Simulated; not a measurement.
**C2H3ClF2: geometry at several levels**

The task, for C2H3ClF2: geometry at several levels.

Program: an electronic-structure code. Level of theory: the levels named in each step. These are calculated values, not measurements.

## Step 1: The system as given

Bond lengths: F2–C3 1.334 Å, C3–C4 1.320 Å, C4–F5 1.341 Å, Cl1–H6 1.278 Å, C3–H7 1.079 Å, C4–H8 1.078 Å. Angles: F2–C3–C4 123.8°, F2–C3–H7 113.3°, C4–C3–H7 122.9°, C3–C4–F5 123.6°, C3–C4–H8 123.6°, F5–C4–H8 112.8°.

As a file:

```xyz
8

Cl   -1.2574    2.2735   -1.0718
F     1.3981   -2.4702    1.1626
C     1.4914   -1.5591    0.1930
C     0.6157   -0.5885    0.0096
F    -0.4681   -0.4103    0.7791
H    -1.4637    1.4622   -0.1062
H     2.3594   -1.6902   -0.4337
H     0.6952    0.1455   -0.7755
```

## Step 2: A rough first relaxation, PBE-D4/def2-SVP

Contents of input.yaml:

```yaml
crystal:
  periodic: [false, false, false]
  atoms:
    - { symbol: Cl, position_ang: [-1.25742, 2.27346, -1.07178] }
    - { symbol: F, position_ang: [1.3981, -2.47017, 1.16265] }
    - { symbol: C, position_ang: [1.49139, -1.55905, 0.19301] }
    - { symbol: C, position_ang: [0.61569, -0.58847, 0.00959] }
    - { symbol: F, position_ang: [-0.46812, -0.41031, 0.7791] }
    - { symbol: H, position_ang: [-1.46369, 1.46219, -0.10621] }
    - { symbol: H, position_ang: [2.35943, -1.69022, -0.43372] }
    - { symbol: H, position_ang: [0.69516, 0.14551, -0.77549] }
basis:
  gaussian: { orbitals: def2-SVP }
hamiltonian:
  xc: pbe
  dispersion: d4
relax:
  f_tol: 0.03
  max_steps: 200
```

Run with:

```sh
> dft run input.yaml --threads 4 --pin off --max-ram 10240MiB --backend cpu --events-out ev --progress --plain --runs-dir out
```

The log of the run:

```text
Warning: RAYON_NUM_THREADS=4 ignored (pool sized by the plan → 4); use --threads N
The last accepted step is kept in <dir> (removed where the run ends without a failure and the disk answers)
Engine: dft, x86_64-unknown-linux-gnu
Functional definition: PBE
  parameter kappa = 0.804
  parameter beta = 0.06672455060314922
  exchange = pbe_x(kappa = kappa, mu = beta*pi^2/3)
  correlation = pbe_c(beta = beta)
981 factors; their error is unknown
mean field evaluation 1: about -20052.3600 eV, gradient 3.5e1 eV
mean field evaluation 2: about -20052.1113 eV, gradient 3.6e1 eV
mean field evaluation 4: about -20055.3741 eV, gradient 2.7e0 eV
mean field evaluation 8: about -20055.3827 eV, gradient 6.5e-2 eV
mean field evaluation 16: about -20055.3204 eV, gradient 1.2e-4 eV
mean field -20055.32038301 eV, -737.0194300911 hartree, gradient 6.8e-6 eV, S^2 0.000000; 0 other end points of the search recorded, 0 dependent functions left out
the calculation of the forces begins
reference -20055.32040840 eV, -737.0194310243 hartree; 25, 25 occupied and 64, 64 virtual orbitals, 981 factors
relax step   1: F+E_penalty+E_count = -20055.42865416 eV  Δ(F+E_penalty+E_count) = +0.000e0 eV  max|allowed force component| = 8.417e-1 eV/Å  Δτ_max = 0.0000 Å  (28 SCF iters, accepted)
these checks for a lower state are left out or cut short: starts, cluster_reference, orbital_swaps, neighbouring_geometries, increment
981 factors; their error is unknown
mean field -20055.37015700 eV, -737.0212592516 hartree, gradient 1.6e-5 eV, S^2 0.000000; 0 other end points of the search recorded, 0 dependent functions left out
the calculation of the forces begins
reference -20055.37018224 eV, -737.0212601792 hartree; 25, 25 occupied and 64, 64 virtual orbitals, 981 factors
relax step   2: F+E_penalty+E_count = -20055.48187436 eV  Δ(F+E_penalty+E_count) = -5.322e-2 eV  max|allowed force component| = 2.773e-1 eV/Å  Δτ_max = 0.1933 Å  (31 SCF iters, accepted)
these checks for a lower state are left out or cut short: starts, cluster_reference, orbital_swaps, neighbouring_geometries, increment
981 factors; their error is unknown
mean field evaluation 32: about -20055.3690 eV, gradient 1.4e-5 eV
mean field -20055.36903446 eV, -737.0212179989 hartree, gradient 1.4e-5 eV, S^2 0.000000; 0 other end points of the search recorded, 0 dependent functions left out
the calculation of the forces begins
reference -20055.36905980 eV, -737.0212189304 hartree; 25, 25 occupied and 64, 64 virtual orbitals, 981 factors
relax step   3: F+E_penalty+E_count = -20055.47749089 eV  Δ(F+E_penalty+E_count) = +4.383e-3 eV  max|allowed force component| = 5.058e-1 eV/Å  Δτ_max = 0.1931 Å  (30 SCF iters, rejected (line search))
these checks for a lower state are left out or cut short: starts, cluster_reference, orbital_swaps, neighbouring_geometries, increment
981 factors; their error is unknown
mean field -20055.33191863 eV, -737.0198540173 hartree, gradient 1.8e-5 eV, S^2 0.000000; 0 other end points of the search recorded, 0 dependent functions left out
the calculation of the forces begins
reference -20055.33194378 eV, -737.0198549417 hartree; 25, 25 occupied and 64, 64 virtual orbitals, 981 factors
relax step   4: F+E_penalty+E_count = -20055.44318595 eV  Δ(F+E_penalty+E_count) = +3.869e-2 eV  max|allowed force component| = 1.335e0 eV/Å  Δτ_max = 0.0486 Å  (31 SCF iters, rejected (line search))
these checks for a lower state are left out or cut short: starts, cluster_reference, orbital_swaps, neighbouring_geometries, increment
981 factors; their error is unknown
mean field -20055.37616906 eV, -737.0214801909 hartree, gradient 1.6e-5 eV, S^2 0.000000; 0 other end points of the search recorded, 0 dependent functions left out
the calculation of the forces begins
reference -20055.37619434 eV, -737.0214811198 hartree; 25, 25 occupied and 64, 64 virtual orbitals, 981 factors
relax step   5: F+E_penalty+E_count = -20055.48748714 eV  Δ(F+E_penalty+E_count) = -5.613e-3 eV  max|allowed force component| = 5.478e-2 eV/Å  Δτ_max = 0.0231 Å  (32 SCF iters, accepted)
these checks for a lower state are left out or cut short: starts, cluster_reference, orbital_swaps, neighbouring_geometries, increment
981 factors; their error is unknown
mean field -20055.37791229 eV, -737.0215442534 hartree, gradient 1.6e-5 eV, S^2 0.000000; 0 other end points of the search recorded, 0 dependent functions left out
the calculation of the forces begins
reference -20055.37793761 eV, -737.0215451838 hartree; 25, 25 occupied and 64, 64 virtual orbitals, 981 factors
relax step   6: F+E_penalty+E_count = -20055.48872656 eV  Δ(F+E_penalty+E_count) = -1.239e-3 eV  max|allowed force component| = 4.064e-2 eV/Å  Δτ_max = 0.0375 Å  (31 SCF iters, accepted)
these checks for a lower state are left out or cut short: starts, cluster_reference, orbital_swaps, neighbouring_geometries, increment
981 factors; their error is unknown
mean field -20055.37889094 eV, -737.0215802180 hartree, gradient 1.6e-5 eV, S^2 0.000000; 0 other end points of the search recorded, 0 dependent functions left out
the calculation of the forces begins
reference -20055.37891634 eV, -737.0215811513 hartree; 25, 25 occupied and 64, 64 virtual orbitals, 981 factors
relax step   7: F+E_penalty+E_count = -20055.48942435 eV  Δ(F+E_penalty+E_count) = -6.978e-4 eV  max|allowed force component| = 3.214e-2 eV/Å  Δτ_max = 0.0461 Å  (31 SCF iters, accepted)
these checks for a lower state are left out or cut short: starts, cluster_reference, orbital_swaps, neighbouring_geometries, increment
981 factors; their error is unknown
mean field evaluation 64: about -20055.3795 eV, gradient 7.8e-5 eV
mean field -20055.37952244 eV, -737.0216034250 hartree, gradient 1.6e-5 eV, S^2 0.000000; 0 other end points of the search recorded, 0 dependent functions left out
the calculation of the forces begins
reference -20055.37954782 eV, -737.0216043578 hartree; 25, 25 occupied and 64, 64 virtual orbitals, 981 factors
relax step   8: F+E_penalty+E_count = -20055.48966917 eV  Δ(F+E_penalty+E_count) = -2.448e-4 eV  max|allowed force component| = 1.100e-2 eV/Å  Δτ_max = 0.0165 Å  (32 SCF iters, accepted)
981 factors; their error is unknown
mean field -20055.37952244 eV, -737.0216034250 hartree, gradient 1.8e-5 eV, S^2 0.000000; 1 other end points of the search recorded, 0 dependent functions left out
the calculation of the forces begins
reference -20055.37954782 eV, -737.0216043578 hartree; 25, 25 occupied and 64, 64 virtual orbitals, 981 factors
Total energy: -20055.48969456 eV, -737.0256521757 hartree
Atom 0 at    -1.330589     2.250041    -0.983086 Å, force     0.003408    -0.001841    -0.002124 eV/Å
Atom 1 at     1.311388    -2.432306     1.200187 Å, force     0.001138     0.003675     0.002806 eV/Å
Atom 2 at     1.472551    -1.554970     0.205373 Å, force    -0.002781     0.001910    -0.009609 eV/Å
Atom 3 at     0.622966    -0.545468    -0.035167 Å, force     0.004320     0.010999    -0.002424 eV/Å
Atom 4 at    -0.477042    -0.330428     0.722505 Å, force    -0.004574    -0.003226    -0.001037 eV/Å
Atom 5 at    -1.348070     1.314055    -0.077737 Å, force    -0.000695    -0.004343     0.005207 eV/Å
Atom 6 at     2.365162    -1.714985    -0.420239 Å, force    -0.000988    -0.006037     0.002839 eV/Å
Atom 7 at     0.754173     0.177001    -0.854686 Å, force     0.000171    -0.001138     0.004341 eV/Å
Dipole moment:     0.276390    -0.145435    -0.106021 e Å
```


Step by step:

| step | energy from step 1 (eV) | largest force component (eV/Å) |
| --- | --- | --- |
| 1 | 0.0000 | 0.8417 |
| 2 | -0.0532 | 0.2773 |
| 3 | -0.0488 | 0.5058 |
| 4 | -0.0145 | 1.3351 |
| 5 | -0.0588 | 0.0548 |
| 6 | -0.0601 | 0.0406 |
| 7 | -0.0608 | 0.0321 |
| 8 | -0.0610 | 0.0110 |

Step 1 is the start. Steps 3, 4 were tried and not accepted.

Before: Bond lengths: F2–C3 1.334 Å, C3–C4 1.320 Å, C4–F5 1.341 Å, Cl1–H6 1.278 Å, C3–H7 1.079 Å, C4–H8 1.078 Å. Angles: F2–C3–C4 123.8°, F2–C3–H7 113.3°, C4–C3–H7 122.9°, C3–C4–F5 123.6°, C3–C4–H8 123.6°, F5–C4–H8 112.8°.

After: Bond lengths: F2–C3 1.336 Å, C3–C4 1.341 Å, C4–F5 1.353 Å, Cl1–H6 1.302 Å, C3–H7 1.102 Å, C4–H8 1.100 Å. Angles: F2–C3–C4 123.5°, F2–C3–H7 115.2°, C4–C3–H7 121.4°, C3–C4–F5 122.3°, C3–C4–H8 123.5°, F5–C4–H8 114.2°.

## Step 3: Relaxation, r2SCAN-D4/def2-TZVPP

Contents of input.yaml:

```yaml
crystal:
  periodic: [false, false, false]
  atoms:
    - { symbol: Cl, position_ang: [-1.3305887, 2.25004136, -0.98308629] }
    - { symbol: F, position_ang: [1.31138785, -2.43230621, 1.20018742] }
    - { symbol: C, position_ang: [1.4725515, -1.55497048, 0.20537267] }
    - { symbol: C, position_ang: [0.62296618, -0.54546779, -0.03516689] }
    - { symbol: F, position_ang: [-0.47704195, -0.33042835, 0.7225053] }
    - { symbol: H, position_ang: [-1.3480699, 1.31405526, -0.07773742] }
    - { symbol: H, position_ang: [2.36516191, -1.71498493, -0.4202392] }
    - { symbol: H, position_ang: [0.75417311, 0.17700115, -0.8546856] }
basis:
  gaussian: { orbitals: def2-TZVPP }
hamiltonian:
  xc: r2scan
  dispersion: d4
relax:
  f_tol: 0.002
  max_steps: 150
```

Run with:

```sh
> dft run input.yaml --threads 4 --pin off --max-ram 10240MiB --backend cpu --events-out ev --progress --plain --runs-dir out
```

The log of the run:

```text
Warning: RAYON_NUM_THREADS=4 ignored (pool sized by the plan → 4); use --threads N
[... 2 set-up lines as earlier in the session ...]
Functional definition: r2SCAN
  parameter k0 = 0.174
  parameter k1 = 0.065
  parameter a1 = 4.9479
  exchange = r2scan_x(k0 = k0, k1 = k1, a1 = a1)
  correlation = r2scan_c
1143 factors; their error is unknown
mean field evaluation 1: about -20074.3108 eV, gradient 3.9e1 eV
mean field evaluation 2: about -20074.4034 eV, gradient 3.7e1 eV
mean field evaluation 4: about -20077.4674 eV, gradient 2.9e0 eV
mean field evaluation 8: about -20077.4821 eV, gradient 1.1e-1 eV
mean field evaluation 16: about -20077.4544 eV, gradient 8.1e-4 eV
mean field -20077.45441884 eV, -737.8328409051 hartree, gradient 2.2e-5 eV, S^2 0.000000; 0 other end points of the search recorded, 0 dependent functions left out
the calculation of the forces begins
reference -20077.45442801 eV, -737.8328412418 hartree; 25, 25 occupied and 183, 183 virtual orbitals, 1143 factors
relax step   1: F+E_penalty+E_count = -20077.48377158 eV  Δ(F+E_penalty+E_count) = +0.000e0 eV  max|allowed force component| = 6.538e-1 eV/Å  Δτ_max = 0.0000 Å  (31 SCF iters, accepted)
these checks for a lower state are left out or cut short: starts, cluster_reference, orbital_swaps, neighbouring_geometries, increment
1143 factors; their error is unknown
mean field -20077.48254505 eV, -737.8338745242 hartree, gradient 2.3e-5 eV, S^2 0.000000; 0 other end points of the search recorded, 0 dependent functions left out
the calculation of the forces begins
reference -20077.48255431 eV, -737.8338748644 hartree; 25, 25 occupied and 183, 183 virtual orbitals, 1143 factors
relax step   2: F+E_penalty+E_count = -20077.51139016 eV  Δ(F+E_penalty+E_count) = -2.762e-2 eV  max|allowed force component| = 3.591e-1 eV/Å  Δτ_max = 0.1466 Å  (32 SCF iters, accepted)
these checks for a lower state are left out or cut short: starts, cluster_reference, orbital_swaps, neighbouring_geometries, increment
1143 factors; their error is unknown
mean field evaluation 32: about -20077.4835 eV, gradient 8.7e-3 eV
mean field -20077.48349862 eV, -737.8339095671 hartree, gradient 2.3e-5 eV, S^2 0.000000; 0 other end points of the search recorded, 0 dependent functions left out
the calculation of the forces begins
reference -20077.48350785 eV, -737.8339099063 hartree; 25, 25 occupied and 183, 183 virtual orbitals, 1143 factors
relax step   3: F+E_penalty+E_count = -20077.51255124 eV  Δ(F+E_penalty+E_count) = -1.161e-3 eV  max|allowed force component| = 3.978e-1 eV/Å  Δτ_max = 0.0775 Å  (33 SCF iters, accepted)
these checks for a lower state are left out or cut short: starts, cluster_reference, orbital_swaps, neighbouring_geometries, increment
1143 factors; their error is unknown
mean field -20077.48660911 eV, -737.8340238755 hartree, gradient 2.4e-5 eV, S^2 0.000000; 0 other end points of the search recorded, 0 dependent functions left out
the calculation of the forces begins
reference -20077.48661834 eV, -737.8340242148 hartree; 25, 25 occupied and 183, 183 virtual orbitals, 1143 factors
relax step   4: F+E_penalty+E_count = -20077.51561362 eV  Δ(F+E_penalty+E_count) = -3.062e-3 eV  max|allowed force component| = 3.062e-1 eV/Å  Δτ_max = 0.0195 Å  (35 SCF iters, accepted)
these checks for a lower state are left out or cut short: starts, cluster_reference, orbital_swaps, neighbouring_geometries, increment
1143 factors; their error is unknown
mean field -20077.49023350 eV, -737.8341570694 hartree, gradient 2.3e-5 eV, S^2 0.000000; 0 other end points of the search recorded, 0 dependent functions left out
the calculation of the forces begins
reference -20077.49024273 eV, -737.8341574086 hartree; 25, 25 occupied and 183, 183 virtual orbitals, 1143 factors
relax step   5: F+E_penalty+E_count = -20077.51923228 eV  Δ(F+E_penalty+E_count) = -3.619e-3 eV  max|allowed force component| = 3.089e-2 eV/Å  Δτ_max = 0.0151 Å  (35 SCF iters, accepted)
these checks for a lower state are left out or cut short: starts, cluster_reference, orbital_swaps, neighbouring_geometries, increment
1143 factors; their error is unknown
mean field -20077.49034538 eV, -737.8341611811 hartree, gradient 2.3e-5 eV, S^2 0.000000; 0 other end points of the search recorded, 0 dependent functions left out
the calculation of the forces begins
reference -20077.49035462 eV, -737.8341615206 hartree; 25, 25 occupied and 183, 183 virtual orbitals, 1143 factors
relax step   6: F+E_penalty+E_count = -20077.51931436 eV  Δ(F+E_penalty+E_count) = -8.208e-5 eV  max|allowed force component| = 1.559e-2 eV/Å  Δτ_max = 0.0064 Å  (36 SCF iters, accepted)
these checks for a lower state are left out or cut short: starts, cluster_reference, orbital_swaps, neighbouring_geometries, increment
1143 factors; their error is unknown
mean field -20077.49037638 eV, -737.8341623203 hartree, gradient 2.3e-5 eV, S^2 0.000000; 0 other end points of the search recorded, 0 dependent functions left out
the calculation of the forces begins
reference -20077.49038562 eV, -737.8341626599 hartree; 25, 25 occupied and 183, 183 virtual orbitals, 1143 factors
relax step   7: F+E_penalty+E_count = -20077.51933168 eV  Δ(F+E_penalty+E_count) = -1.733e-5 eV  max|allowed force component| = 1.190e-2 eV/Å  Δτ_max = 0.0029 Å  (36 SCF iters, accepted)
these checks for a lower state are left out or cut short: starts, cluster_reference, orbital_swaps, neighbouring_geometries, increment
1143 factors; their error is unknown
mean field evaluation 64: about -20077.5149 eV, gradient 2.1e-4 eV
mean field -20077.49038581 eV, -737.8341626669 hartree, gradient 2.3e-5 eV, S^2 0.000000; 0 other end points of the search recorded, 0 dependent functions left out
the calculation of the forces begins
reference -20077.49039506 eV, -737.8341630065 hartree; 25, 25 occupied and 183, 183 virtual orbitals, 1143 factors
relax step   8: F+E_penalty+E_count = -20077.51933777 eV  Δ(F+E_penalty+E_count) = -6.090e-6 eV  max|allowed force component| = 5.373e-3 eV/Å  Δτ_max = 0.0012 Å  (36 SCF iters, accepted)
these checks for a lower state are left out or cut short: starts, cluster_reference, orbital_swaps, neighbouring_geometries, increment
1143 factors; their error is unknown
mean field -20077.49038530 eV, -737.8341626482 hartree, gradient 2.3e-5 eV, S^2 0.000000; 0 other end points of the search recorded, 0 dependent functions left out
the calculation of the forces begins
reference -20077.49039455 eV, -737.8341629878 hartree; 25, 25 occupied and 183, 183 virtual orbitals, 1143 factors
relax step   9: F+E_penalty+E_count = -20077.51933959 eV  Δ(F+E_penalty+E_count) = -1.820e-6 eV  max|allowed force component| = 1.585e-3 eV/Å  Δτ_max = 0.0009 Å  (36 SCF iters, accepted)
1143 factors; their error is unknown
mean field evaluation 96: about -20077.4904 eV, gradient 8.7e-3 eV
mean field -20077.49038530 eV, -737.8341626482 hartree, gradient 2.3e-5 eV, S^2 0.000000; 1 other end points of the search recorded, 0 dependent functions left out
the calculation of the forces begins
reference -20077.49039455 eV, -737.8341629878 hartree; 25, 25 occupied and 183, 183 virtual orbitals, 1143 factors
Total energy: -20077.51934884 eV, -737.8352270383 hartree
Atom 0 at    -1.428979     2.301723    -0.951853 Å, force     0.000015     0.000439    -0.000496 eV/Å
Atom 1 at     1.276279    -2.413808     1.211234 Å, force    -0.000104     0.000014     0.000042 eV/Å
Atom 2 at     1.488828    -1.566722     0.200625 Å, force     0.000630    -0.000094    -0.000628 eV/Å
Atom 3 at     0.672090    -0.559956    -0.060493 Å, force     0.001295    -0.000197    -0.001585 eV/Å
Atom 4 at    -0.427406    -0.334838     0.686992 Å, force    -0.000973     0.000703     0.000629 eV/Å
Atom 5 at    -1.400858     1.362523    -0.077395 Å, force     0.000085    -0.000724     0.000560 eV/Å
Atom 6 at     2.376416    -1.768948    -0.383055 Å, force    -0.000262    -0.000216     0.000651 eV/Å
Atom 7 at     0.814169     0.142964    -0.868904 Å, force    -0.000686     0.000076     0.000827 eV/Å
Dipole moment:     0.322974    -0.123939    -0.166836 e Å
```

It took 17 s on 4 threads of Intel Xeon Platinum 8488C (Sapphire Rapids), shared host; peak memory 0.43 GiB.

Relaxation path:

```csv
step,E - E(step 1) (eV),largest force component (eV/Å)
1,0.0000,0.6538
2,-0.0276,0.3591
3,-0.0288,0.3978
4,-0.0318,0.3062
5,-0.0355,0.0309
6,-0.0355,0.0156
7,-0.0356,0.0119
8,-0.0356,0.0054
9,-0.0356,0.0016
```

Step 1 is the start.

Before: Bond lengths: F2–C3 1.336 Å, C3–C4 1.341 Å, C4–F5 1.353 Å, Cl1–H6 1.302 Å, C3–H7 1.102 Å, C4–H8 1.100 Å. Angles: F2–C3–C4 123.5°, F2–C3–H7 115.2°, C4–C3–H7 121.4°, C3–C4–F5 122.3°, C3–C4–H8 123.5°, F5–C4–H8 114.2°.

After: Bond lengths: F2–C3 1.336 Å, C3–C4 1.322 Å, C4–F5 1.348 Å, Cl1–H6 1.284 Å, C3–H7 1.081 Å, C4–H8 1.081 Å. Angles: F2–C3–C4 122.3°, F2–C3–H7 114.9°, C4–C3–H7 122.9°, C3–C4–F5 121.4°, C3–C4–H8 124.2°, F5–C4–H8 114.4°.

(Part 1 of 2 ends here.)
